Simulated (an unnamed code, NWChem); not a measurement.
## Worked example: vertical ionisation energy of C4H8O (SMILES C=COCC)

The species is C4H8O (13 atoms), meant as a singlet with charge 0. SMILES: `C=COCC`. The shape is that of a PBE0-D4/def2-TZVP optimisation. This is one conformer, not always the lowest.

Both states at this one shape; open shells run unrestricted unless said. 1 Eh = 27.2114 eV.

```
           level  program  singlet C4H8O (Eh)  doublet C4H8O+ (Eh)
   r2SCAN0/3-21G  unnamed         -230.993984          -230.672025
CAM-B3LYP/STO-3G   NWChem         -229.349959          -229.098410
```

Question: Work out the vertical ionisation energy at each level.

Answer: 
1. r2SCAN0/3-21G: -230.672025 − (-230.993984) = 0.321959 Eh = 8.76 eV.
2. CAM-B3LYP/STO-3G: -229.098410 − (-229.349959) = 0.251549 Eh = 6.85 eV.

No measured value is set beside it here; the levels span 6.85 to 8.76 eV. Minimal sets are far from the basis-set limit.

Wall time of the runs with 13 atoms in the input: unnamed code (2 runs), 3.9 to 8.1 s each on one thread of Arm Neoverse V1. The hosts were shared with other jobs. The unnamed code was a development build.
